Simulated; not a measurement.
```yaml
crystal:
  periodic: [false, false, false]
  atoms:
    - {symbol: Mg, position_ang: [1.240723, 0.173750, -0.037310]}
    - {symbol: F, position_ang: [-0.553837, 1.079645, 0.153542]}
    - {symbol: F, position_ang: [-0.428265, -1.203880, -0.031579]}
basis:
  gaussian: {orbitals: def2-SVP}
total_charge: 1
magnetization: {spin_polarized: true, initial_magnetization: 1}
hamiltonian: {xc: {name: wB97M-V}}
scf: {lower_state_search: off}
relax: {f_tol: 0.001, max_steps: 3}
```

```sh
$ dft run in.yaml --threads 4 --pin off --events-out ev --progress --plain --max-ram 3916MiB
```

Q: Predict how the program answers.

A: The SCF steps converged, but the relaxation ran out of steps. The relaxation is allowed too few steps for its threshold.
```
Functional definition: wB97M-V
431 factors; integrals over basis functions are off by at most 4.0e-4 eV
150 factors; integrals over basis functions are off by at most 3.8e-6 eV
mean field evaluation 1: about -10852.3970 eV, gradient 4.9e1 eV
mean field evaluation 2: about -10850.5902 eV, gradient 5.7e1 eV
mean field evaluation 4: about -10860.4318 eV, gradient 3.7e0 eV
mean field evaluation 8: about -10860.4960 eV, gradient 1.5e-1 eV
mean field evaluation 16: about -10860.4975 eV, gradient 3.7e-3 eV
mean field -10860.49745707 eV, -399.1159200376 hartree, gradient 6.5e-6 eV, S^2 0.758607; 0 other end points of the search recorded, 0 dependent functions left out
reference -10860.49752974 eV, -399.1159227083 hartree; 15, 14 occupied and 31, 32 virtual orbitals, 431 factors
relax step   1: F+E_penalty+E_count = -10860.49745707 eV  Δ(F+E_penalty+E_count) = +0.000e0 eV  max|allowed force component| = 3.513e0 eV/Å  Δτ_max = 0.0000 Å  (22 SCF iters, accepted)
431 factors; integrals over basis functions are off by at most 3.7e-4 eV
150 factors; integrals over basis functions are off by at most 4.3e-6 eV
mean field evaluation 32: about -10861.1007 eV, gradient 1.6e-1 eV
mean field -10861.11934044 eV, -399.1387738302 hartree, gradient 5.9e-6 eV, S^2 0.756017; 0 other end points of the search recorded, 0 dependent functions left out
reference -10861.11941620 eV, -399.1387766143 hartree; 15, 14 occupied and 31, 32 virtual orbitals, 431 factors
relax step   2: F+E_penalty+E_count = -10861.11934044 eV  Δ(F+E_penalty+E_count) = -6.219e-1 eV  max|allowed force component| = 1.845e0 eV/Å  Δτ_max = 0.1401 Å  (28 SCF iters, accepted)
431 factors; integrals over basis functions are off by at most 3.4e-4 eV
150 factors; integrals over basis functions are off by at most 4.5e-6 eV
mean field -10861.21025247 eV, -399.1421147855 hartree, gradient 3.2e-6 eV, S^2 0.755171; 0 other end points of the search recorded, 0 dependent functions left out
reference -10861.21032966 eV, -399.1421176223 hartree; 15, 14 occupied and 31, 32 virtual orbitals, 431 factors
relax step   3: F+E_penalty+E_count = -10861.21025247 eV  Δ(F+E_penalty+E_count) = -9.091e-2 eV  max|allowed force component| = 9.950e-1 eV/Å  Δτ_max = 0.0987 Å  (27 SCF iters, accepted)
Error: geometry relaxation did not converge after 3 steps: max|allowed force component| = 9.95e-1 eV/Å (threshold 1.0e-3). Raise `relax.max_steps` over both its present limit and 3, loosen `relax.f_tol`, or start from a geometry closer to equilibrium. Where this run's directory can be resumed (`checkpoint.write`), a resume goes on for up to `relax.max_steps` more
```

Cost: the run behind this (3 atoms in its input) lasted 4.8 s of wall time on 4 threads of Arm Neoverse V1. The host was shared, so the time is rough. The program was a development build.
